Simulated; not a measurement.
Born–Oppenheimer molecular dynamics of C2H6NO (10 atoms, charge 1, multiplicity 1). It goes on from the last frame of an earlier run, with new velocities.

Level of theory: UKS BLYP-D4/STO-3G.

| Quantity | Value |
| --- | --- |
| ensemble | NVT, Langevin thermostat |
| time step | 0.5 fs |
| steps asked | 100 |
| set temperature | 1500 K |
| friction | 0.02 /fs |
| seed | 351521 |

First frame:

```xyz
10
Properties=species:S:1:pos:R:3
C 0.214 1.831 -0.693
O -0.237 1.010 0.212
C 0.094 -0.746 -0.060
N -0.439 -1.535 0.954
H -0.044 2.945 -0.512
H 0.822 1.543 -1.622
H -0.436 -0.895 -1.039
H 1.193 -0.790 -0.198
H -0.108 -1.478 1.964
H -1.468 -1.734 0.877
```

Q: What does the run give?

A: The run went to its last step.

- steps done: 100
- time covered: 50 fs
- mean temperature over the second half: 1423 K
- spread of the potential energy over the second half: 36.5 meV per atom
- mean potential energy of the second half above the start: 130.1 meV per atom

A run of 0.05 ps of so small a system gives no equilibrium averages. Limits of this set-up: minimal basis, the dipole of an ion depends on the origin.

Q: What happens to the structure?

A: The same pairs are bonded in the first frame and the last. Pairs count as bonded within 1.25 times the sum of covalent radii (0.12 Å more for H–H). The details hang on the random start.

Q: How do temperature and energy run in time?

A: 
```json
{"time (fs)": "0.0", "T (K)": "1350", "potential energy less start (eV)": "0.000"}
{"time (fs)": "1.5", "T (K)": "1263", "potential energy less start (eV)": "0.432"}
{"time (fs)": "3.0", "T (K)": "927", "potential energy less start (eV)": "0.920"}
{"time (fs)": "4.5", "T (K)": "1140", "potential energy less start (eV)": "1.055"}
{"time (fs)": "6.0", "T (K)": "937", "potential energy less start (eV)": "1.110"}
{"time (fs)": "7.5", "T (K)": "775", "potential energy less start (eV)": "1.231"}
{"time (fs)": "9.0", "T (K)": "1076", "potential energy less start (eV)": "0.769"}
{"time (fs)": "10.5", "T (K)": "1288", "potential energy less start (eV)": "0.690"}
{"time (fs)": "12.0", "T (K)": "974", "potential energy less start (eV)": "0.967"}
{"time (fs)": "13.5", "T (K)": "775", "potential energy less start (eV)": "0.975"}
{"time (fs)": "15.0", "T (K)": "880", "potential energy less start (eV)": "0.897"}
{"time (fs)": "16.5", "T (K)": "987", "potential energy less start (eV)": "0.776"}
{"time (fs)": "18.0", "T (K)": "1005", "potential energy less start (eV)": "0.813"}
{"time (fs)": "19.5", "T (K)": "1426", "potential energy less start (eV)": "0.560"}
{"time (fs)": "21.0", "T (K)": "1499", "potential energy less start (eV)": "0.593"}
{"time (fs)": "22.5", "T (K)": "1328", "potential energy less start (eV)": "1.051"}
{"time (fs)": "24.0", "T (K)": "992", "potential energy less start (eV)": "1.496"}
{"time (fs)": "25.5", "T (K)": "1012", "potential energy less start (eV)": "1.491"}
{"time (fs)": "27.0", "T (K)": "1286", "potential energy less start (eV)": "1.209"}
{"time (fs)": "28.5", "T (K)": "1347", "potential energy less start (eV)": "0.991"}
{"time (fs)": "30.0", "T (K)": "1689", "potential energy less start (eV)": "0.628"}
{"time (fs)": "31.5", "T (K)": "1542", "potential energy less start (eV)": "0.714"}
{"time (fs)": "33.0", "T (K)": "1294", "potential energy less start (eV)": "1.049"}
{"time (fs)": "34.5", "T (K)": "1212", "potential energy less start (eV)": "1.184"}
{"time (fs)": "36.0", "T (K)": "1379", "potential energy less start (eV)": "1.119"}
{"time (fs)": "37.5", "T (K)": "1483", "potential energy less start (eV)": "1.296"}
{"time (fs)": "39.0", "T (K)": "1392", "potential energy less start (eV)": "1.318"}
{"time (fs)": "40.5", "T (K)": "1721", "potential energy less start (eV)": "1.021"}
{"time (fs)": "42.0", "T (K)": "1553", "potential energy less start (eV)": "1.368"}
{"time (fs)": "43.5", "T (K)": "1174", "potential energy less start (eV)": "1.870"}
{"time (fs)": "45.0", "T (K)": "1235", "potential energy less start (eV)": "1.811"}
{"time (fs)": "46.5", "T (K)": "1748", "potential energy less start (eV)": "1.427"}
{"time (fs)": "48.0", "T (K)": "1587", "potential energy less start (eV)": "1.696"}
{"time (fs)": "49.5", "T (K)": "1497", "potential energy less start (eV)": "1.917"}
```

The run took 2.9 min on 1 thread of Arm Neoverse V2, with other jobs on the host, peak memory 0.11 GiB.
